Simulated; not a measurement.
Basis-set series for C₃H₅F, SMILES `FC1CC1`. The species carries charge 0 and has multiplicity 1. The geometry is a stationary point of PBE0-D4/def2-TZVP.

```xyz
9

F    -1.760   -0.358    0.660
C    -0.693   -0.399   -0.191
C     0.662   -0.416    0.408
C     0.147    0.818   -0.296
H    -0.912   -0.993   -1.071
H     0.710   -0.375    1.489
H     1.430   -1.015   -0.065
H    -0.136    1.653    0.331
H     0.553    1.085   -1.264
```

```
functional       basis  functions  energy (Eh)  HOMO (eV)  LUMO (eV)
   PBE0-D4    def2-SVP         81   -216.73348      -8.12       1.96
   PBE0-D4  def2-TZVPP        194   -216.98351      -8.21       1.58
   ωB97M-V    def2-SVP         81   -216.87179     -10.47       3.71
   ωB97M-V  def2-TZVPP        194   -217.13165     -10.56       3.11
```

Question: Give the rows for def2-QZVPP. (An estimate is asked.)

Answer: the program gave:
| functional | basis | functions | energy (Eh) | HOMO (eV) | LUMO (eV) |
| --- | --- | --- | --- | --- | --- |
| PBE0-D4 | def2-QZVPP | 378 | -216.99527 | -8.23 | 1.00 |
| ωB97M-V | def2-QZVPP | 378 | -217.14291 | -10.58 | 2.13 |

Positive LUMOs are unbound and depend on the basis.

Wall-clock times of runs on this molecule (9 atoms): PBE0-D4/def2-SVP single point, 1.1 s; wB97M-V/def2-SVP single point, 4.1 s; PBE0-D4/def2-QZVPP single point, 8 s; wB97M-V/def2-TZVPP single point, 10 s; PBE0-D4/def2-TZVP relaxation, 18 s; PBE0-D4/def2-TZVP vibrational analysis, 61 s. They ran on 2 threads (processor not recorded). The program was a development build.
